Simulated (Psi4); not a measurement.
# BPH4Cl− (SMILES P[BH2-]Cl), step by step

Wanted: a structure relaxation (B3LYP-D3(BJ)/6-31G*), then vibrational wavenumbers of BPH4Cl−. Input form: an ASE script.

Program for the calculation: Psi4 1.11.

## 1. The system as given

BPH4Cl−: 7 atoms, total charge -1, spin state singlet. SMILES: `P[BH2-]Cl`. The coordinates come from a GFN2-xTB relaxation. This is one conformer, not always the lowest. The run starts from this shape.

Bond lengths: P1–B2 1.984 Å, B2–Cl3 1.855 Å, P1–H4 1.383 Å, P1–H5 1.384 Å, B2–H6 1.199 Å, B2–H7 1.201 Å. Angles: P1–B2–Cl3 106.9°, P1–B2–H6 110.8°, P1–B2–H7 108.7°, Cl3–B2–H6 108.2°, Cl3–B2–H7 108.1°, B2–P1–H4 98.3°, B2–P1–H5 96.7°, H6–B2–H7 113.9°, H4–P1–H5 91.2°.

## 2. A geometry optimisation at B3LYP-D3(BJ)/6-31G(d) (density fitting, Cartesian functions) (run 1)

run_ase.py

```python
import numpy as np
from ase.calculators.psi4 import Psi4
from ase import Atoms
from ase.optimize import BFGS

mol = Atoms(['P', 'B', 'Cl', 'H', 'H', 'H', 'H'], positions=[
    [-1.254890, 0.303230, -0.113500],
    [0.635280, -0.030820, 0.389500],
    [0.664850, -1.615020, 1.354400],
    [-1.363360, -0.640060, -1.119330],
    [-1.001300, 1.302730, -1.037310],
    [1.315820, -0.173880, -0.586990],
    [1.003600, 0.853800, 1.113230],
])
calc = Psi4(atoms=mol, method='b3lyp-d3bj2b', basis='6-31G*', memory='1600MB', num_threads=1, charge=-1, multiplicity=1, label='bclh4p')
mol.calc = calc

opt = BFGS(mol)
done = opt.run(fmax=0.01, steps=60)
print('converged:', done)
for s, p in zip(mol.symbols, mol.positions):
    print(f'{s:2s} {p[0]:12.6f} {p[1]:12.6f} {p[2]:12.6f}')
```

Command:

```sh
$ python run_ase.py
```

bclh4p.dat:

```text
gradient() will perform analytic gradient computation.

   => Loading Basis Set <=

    Name: 6-31G*
    Role: ORBITAL
    Keyword: BASIS

   => B3LYP-D3(BJ): Empirical Dispersion <=

        s6 =       1.000000
        s8 =       1.988900
        a1 =       0.398100
        a2 =       4.421100

         ---------------------------------------------------------
                                   SCF
                              RKS Reference
                        1 Threads,   1525 MiB Core
         ---------------------------------------------------------

  ==> Geometry <==

    Molecular point group: c1
    Full point group: C1

    Geometry (in Angstrom), charge = -1, multiplicity = 1:

       Center              X                  Y                   Z               Mass
    ------------   -----------------  -----------------  -----------------  -----------------
         P           -1.171069351868     0.907172662667    -0.716598515841    30.973761998420
         B            0.748458589668     0.574068718751    -0.213316853669    11.009305360000
         CL           0.793126244223    -1.093646598593     0.819190126160    34.968852682000
         H           -1.336753109308    -0.068139724037    -1.755290106104     1.007825032230
         H           -0.949883715826     1.968224703877    -1.662612020352     1.007825032230
         H            1.473810198882     0.422396040711    -1.171160323214     1.007825032230
         H            1.108214638498     1.472740077140     0.518994282576     1.007825032230

  Running in c1 symmetry.

  Rotational constants: A =      0.71222  B =      0.09281  C =      0.08535 [cm^-1]
  Rotational constants: A =  21351.69061  B =   2782.34360  C =   2558.58574 [MHz]
  Nuclear repulsion =  120.957827655659614

  Charge       = -1
  Multiplicity = 1
  Electrons    = 42
  Nalpha       = 21
  Nbeta        = 21

  ==> Algorithm <==

  SCF Algorithm Type is DF.
  DIIS enabled.
  MOM disabled.
  Fractional occupation disabled.
  Guess Type is SAD.
  Energy threshold   = 1.00e-08
  Density threshold  = 1.00e-08
  Integral threshold = 1.00e-12

  ==> Primary Basis <==

  Basis Set: 6-31G*
    Blend: 6-31G*
    Number of shells: 30
    Number of basis functions: 61
    Number of Cartesian functions: 61
    Spherical Harmonics?: false
    Max angular momentum: 2

  ==> DFT Potential <==

   => LibXC <=

    Version 7.1.2

   => Composite Functional: B3LYP-D3BJ2B <=

    B3LYP-d3bj2b Hyb-GGA Exchange-Correlation Functional

    Deriv               =              1
    GGA                 =           TRUE
    Meta                =          FALSE

    Exchange Hybrid     =           TRUE
    MP2 Hybrid          =          FALSE

   => Exchange Functionals <=

    0.0800   Slater exchange
    0.7200         Becke 88

   => Exact (HF) Exchange <=

    0.2000               HF

   => Correlation Functionals <=

    0.1900   Vosko, Wilk & Nusair (VWN5_RPA)
    0.8100   Lee, Yang & Parr

   => LibXC Density Thresholds  <==

    XC_HYB_GGA_XC_B3LYP:  1.00E-15

   => Molecular Quadrature <=

    Radial Scheme          =       TREUTLER
    Pruning Scheme         =           NONE
    Nuclear Scheme         =       TREUTLER

    Blocking Scheme        =         OCTREE
    BS radius alpha        =              1
    Pruning alpha          =              1
    Radial Points          =             75
    Spherical Points       =            302
    Total Points           =         150265
    Total Blocks           =           1178
    Max Points             =            256
    Max Functions          =             60
    Weights Tolerance      =       1.00E-15

   => Loading Basis Set <=

    Name: (6-31G* AUX)
    Role: JKFIT
    Keyword: DF_BASIS_SCF

  ==> Integral Setup <==

  DFHelper Memory: AOs need 0.014 GiB; user supplied 0.897 GiB.
  SCF_SUBTYPE=INCORE selected. In-core MEM_DF algorithm will be used.
  Using in-core AOs.

  ==> MemDFJK: Density-Fitted J/K Matrices <==

    J tasked:                   Yes
    K tasked:                   Yes
    wK tasked:                   No
    Memory [MiB]:               918
    Algorithm:                 Core
    Schwarz Cutoff:           1E-12
    Mask sparsity (%):       1.7737
    Fitting Condition:        1E-10

   => Auxiliary Basis Set <=

  Basis Set: (6-31G* AUX)
    Blend: CC-PVDZ-JKFIT
    Number of shells: 132
    Number of basis functions: 441
    Number of Cartesian functions: 441
    Spherical Harmonics?: false
    Max angular momentum: 3

  Cached 100.0% of DFT collocation blocks in 0.220 [GiB].

  Minimum eigenvalue in the overlap matrix is 6.6367577213E-03.
  Reciprocal condition number of the overlap matrix is 1.1273692142E-03.
    Using symmetric orthogonalization.

  ==> Pre-Iterations <==

  SCF Guess: Superposition of Atomic Densities via on-the-fly atomic UHF (no occupation information).

   -------------------------
    Irrep   Nso     Nmo
   -------------------------
     A         61      61
   -------------------------
    Total      61      61
   -------------------------

  ==> Iterations <==

                           Total Energy        Delta E     RMS |[F,P]|

   @DF-RKS iter SAD:  -828.30914642751384   -8.28309e+02   0.00000e+00
   @DF-RKS iter   1:  -828.74080321203485   -4.31657e-01   7.64760e-03 DIIS/ADIIS
   @DF-RKS iter   2:  -828.74091964424986   -1.16432e-04   7.79459e-03 DIIS/ADIIS
   @DF-RKS iter   3:  -828.90173087704136   -1.60811e-01   9.02103e-04 DIIS/ADIIS
   @DF-RKS iter   4:  -828.90345587803677   -1.72500e-03   2.38147e-04 DIIS/ADIIS
   @DF-RKS iter   5:  -828.90357990778978   -1.24030e-04   7.17637e-05 DIIS
   @DF-RKS iter   6:  -828.90359219133097   -1.22835e-05   7.80220e-06 DIIS
   @DF-RKS iter   7:  -828.90359234616653   -1.54836e-07   1.63874e-06 DIIS
   @DF-RKS iter   8:  -828.90359235322910   -7.06257e-09   4.73342e-07 DIIS
   @DF-RKS iter   9:  -828.90359235381402   -5.84919e-10   1.07287e-07 DIIS
   @DF-RKS iter  10:  -828.90359235384358   -2.95586e-11   1.84627e-08 DIIS
   @DF-RKS iter  11:  -828.90359235384460   -1.02318e-12   4.87698e-09 DIIS
  Energy and wave function converged.

  ==> Post-Iterations <==

   Electrons on quadrature grid:
      Ntotal   =   41.9999995199 ; deviation = -4.801e-07

    Orbital Energies [Eh]
    ---------------------

    Doubly Occupied:

       1A   -101.307022     2A    -76.872824     3A     -9.223175
       4A     -6.984126     5A     -6.979106     6A     -6.978883
       7A     -6.549226     8A     -6.346077     9A     -4.509403
      10A     -4.507314    11A     -4.503060    12A     -0.583004
      13A     -0.437659    14A     -0.282748    15A     -0.199616
      16A     -0.163775    17A     -0.139591    18A     -0.132119
      19A     -0.087650    20A     -0.072457    21A     -0.044262

    Virtual:

      22A      0.217693    23A      0.240531    24A      0.272042
      25A      0.297616    26A      0.352680    27A      0.369732
      28A      0.470885    29A      0.490994    30A      0.507507
      31A      0.559121    32A      0.610219    33A      0.616343
      34A      0.648312    35A      0.654880    36A      0.678275
      37A      0.693635    38A      0.793679    39A      0.872283
      40A      0.891233    41A      0.915656    42A      0.926747
      43A      0.976012    44A      1.082010    45A      1.084577
      46A      1.106754    47A      1.119579    48A      1.131105
      49A      1.176536    50A      1.189728    51A      1.222950
      52A      1.313266    53A      1.361040    54A      1.581714
      55A      1.623980    56A      1.950047    57A      1.987153
      58A      2.013687    59A      3.592033    60A      3.738503
      61A      4.486204

    Final Occupation by Irrep:
              A
    DOCC [    21 ]
    NA   [    21 ]
    NB   [    21 ]

  @DF-RKS Final Energy:  -828.90359235384460

   => Energetics <=

    Nuclear Repulsion Energy =            120.9578276556596137
    One-Electron Energy =               -1393.0269632855267901
    Two-Electron Energy =                 489.3448995455522095
    DFT Exchange-Correlation Energy =     -46.1694862709635814
    Empirical Dispersion Energy =          -0.0098699985661471
    VV10 Nonlocal Energy =                  0.0000000000000000
    Total Energy =                       -828.9035923538447150

Computation Completed

Properties will be evaluated at   0.000000,   0.000000,   0.000000 [a0]

Properties computed using the SCF density matrix

 Multipole Moments:

 ------------------------------------------------------------------------------------
     Multipole            Electronic (a.u.)      Nuclear  (a.u.)        Total (a.u.)
 ------------------------------------------------------------------------------------

 L = 1.  Multiply by 2.5417464519 to convert [e a0] to [Debye]
 Dipole X            :         -0.1783166           -0.0854405           -0.2637571
 Dipole Y            :         -3.3055744            3.1769366           -0.1286377
 Dipole Z            :          3.4944123           -3.7027256           -0.2083133
 Magnitude           :                                                    0.3598749

 ------------------------------------------------------------------------------------

	total time  =          3 seconds =       0.05 minutes

         ------------------------------------------------------------
                                   SCF GRAD
         ------------------------------------------------------------

  ==> Geometry <==

    Molecular point group: c1
    Full point group: C1

    Geometry (in Angstrom), charge = -1, multiplicity = 1:

       Center              X                  Y                   Z               Mass
    ------------   -----------------  -----------------  -----------------  -----------------
         P           -1.171069351868     0.907172662667    -0.716598515841    30.973761998420
         B            0.748458589668     0.574068718751    -0.213316853669    11.009305360000
         CL           0.793126244223    -1.093646598593     0.819190126160    34.968852682000
         H           -1.336753109308    -0.068139724037    -1.755290106104     1.007825032230
         H           -0.949883715826     1.968224703877    -1.662612020352     1.007825032230
         H            1.473810198882     0.422396040711    -1.171160323214     1.007825032230
         H            1.108214638498     1.472740077140     0.518994282576     1.007825032230

  Nuclear repulsion =  120.957827655659614

  ==> Basis Set <==

  Basis Set: 6-31G*
    Blend: 6-31G*
    Number of shells: 30
    Number of basis functions: 61
    Number of Cartesian functions: 61
    Spherical Harmonics?: false
    Max angular momentum: 2

  ==> DFJKGrad: Density-Fitted SCF Gradients <==

    Gradient:                    1
    J tasked:                  Yes
    K tasked:                  Yes
    wK tasked:                  No
    Integrals threads:           1
    Memory [MiB]:             1144
    Schwarz Cutoff:          1E-12
    Fitting Condition:       1E-10

   => Auxiliary Basis Set <=

  Basis Set: (6-31G* AUX)
    Blend: CC-PVDZ-JKFIT
    Number of shells: 132
    Number of basis functions: 441
    Number of Cartesian functions: 441
    Spherical Harmonics?: false
    Max angular momentum: 3

  ==> DFT Potential <==

   => LibXC <=

    Version 7.1.2

   => Composite Functional: B3LYP-D3BJ2B <=

    B3LYP-d3bj2b Hyb-GGA Exchange-Correlation Functional

    Deriv               =              1
    GGA                 =           TRUE
    Meta                =          FALSE

    Exchange Hybrid     =           TRUE
    MP2 Hybrid          =          FALSE

   => Exchange Functionals <=

    0.0800   Slater exchange
    0.7200         Becke 88

   => Exact (HF) Exchange <=

    0.2000               HF

   => Correlation Functionals <=

    0.1900   Vosko, Wilk & Nusair (VWN5_RPA)
    0.8100   Lee, Yang & Parr

   => LibXC Density Thresholds  <==

    XC_HYB_GGA_XC_B3LYP:  1.00E-15

   => Molecular Quadrature <=

    Radial Scheme          =       TREUTLER
    Pruning Scheme         =           NONE
    Nuclear Scheme         =       TREUTLER

    Blocking Scheme        =         OCTREE
    BS radius alpha        =              1
    Pruning alpha          =              1
    Radial Points          =             75
    Spherical Points       =            302
    Total Points           =         150265
    Total Blocks           =           1178
    Max Points             =            256
    Max Functions          =             60
    Weights Tolerance      =       1.00E-15

  -Total Gradient:
     Atom            X                  Y                   Z
    ------   -----------------  -----------------  -----------------
       1       -0.000085289525     0.000049049391    -0.000039175782
       2        0.000014548423    -0.000040995836     0.000010032335
       3       -0.000118547288     0.000034755814    -0.000094443341
       4       -0.000057445307    -0.000100273812     0.000132778689
       5        0.000054908271    -0.000025206362     0.000001341901
       6        0.000150509649     0.000078364110     0.000024544125
       7        0.000023410236    -0.000001714403     0.000008352424

	total time  =          1 seconds =       0.02 minutes
```

On the terminal:

```text
Step     Time          Energy          fmax
BFGS:    0 hh:mm:ss   -22555.463449        1.489727
BFGS:    1 hh:mm:ss   -22555.543437        1.037295
BFGS:    2 hh:mm:ss   -22555.585215        0.492772
BFGS:    3 hh:mm:ss   -22555.596985        0.445687
BFGS:    4 hh:mm:ss   -22555.604497        0.276119
BFGS:    5 hh:mm:ss   -22555.607259        0.127010
BFGS:    6 hh:mm:ss   -22555.608926        0.111689
BFGS:    7 hh:mm:ss   -22555.610593        0.137327
BFGS:    8 hh:mm:ss   -22555.611848        0.115410
BFGS:    9 hh:mm:ss   -22555.612573        0.086278
BFGS:   10 hh:mm:ss   -22555.613138        0.078450
BFGS:   11 hh:mm:ss   -22555.613789        0.088132
BFGS:   12 hh:mm:ss   -22555.614484        0.092285
BFGS:   13 hh:mm:ss   -22555.614951        0.058123
BFGS:   14 hh:mm:ss   -22555.615144        0.045219
BFGS:   15 hh:mm:ss   -22555.615242        0.038193
BFGS:   16 hh:mm:ss   -22555.615340        0.045330
BFGS:   17 hh:mm:ss   -22555.615421        0.031795
BFGS:   18 hh:mm:ss   -22555.615472        0.023993
BFGS:   19 hh:mm:ss   -22555.615505        0.019523
BFGS:   20 hh:mm:ss   -22555.615533        0.020535
BFGS:   21 hh:mm:ss   -22555.615558        0.019239
BFGS:   22 hh:mm:ss   -22555.615578        0.016516
BFGS:   23 hh:mm:ss   -22555.615595        0.016544
BFGS:   24 hh:mm:ss   -22555.615610        0.015605
BFGS:   25 hh:mm:ss   -22555.615622        0.010953
BFGS:   26 hh:mm:ss   -22555.615629        0.009052
converged: True
P     -1.265937     0.309724    -0.119908
B      0.653591    -0.023380     0.383373
Cl     0.698259    -1.691096     1.415880
H     -1.431621    -0.665589    -1.158600
H     -1.044751     1.370776    -1.065922
H      1.378943    -0.175053    -0.574470
H      1.013347     0.875291     1.115684
```

Run time: 1.8 min. Hardware: 1 thread of Intel Xeon Platinum 8488C (Sapphire Rapids), shared host; peak memory 0.95 GiB.

Steps, from the record of the run:

```
step  energy from the first frame kept (eV)  largest force (eV/Å)
   0                                 0.0000                1.4897
   2                                -0.1218                0.4928
   4                                -0.1410                0.2761
   6                                -0.1455                0.1117
   8                                -0.1484                0.1154
  10                                -0.1497                0.0784
  12                                -0.1510                0.0923
  14                                -0.1517                0.0452
  16                                -0.1519                0.0453
  18                                -0.1520                0.0240
  20                                -0.1521                0.0205
  22                                -0.1521                0.0165
  24                                -0.1522                0.0156
  26                                -0.1522                0.0091
```

After the run. Bond lengths: P1–B2 2.012 Å, B2–Cl3 1.962 Å, P1–H4 1.434 Å, P1–H5 1.439 Å, B2–H6 1.211 Å, B2–H7 1.214 Å. Angles: P1–B2–Cl3 107.1°, P1–B2–H6 113.2°, P1–B2–H7 108.1°, Cl3–B2–H6 107.2°, Cl3–B2–H7 107.8°, B2–P1–H4 100.3°, B2–P1–H5 98.0°, H6–B2–H7 113.1°, H4–P1–H5 92.5°.

[end of part 1 of 2]
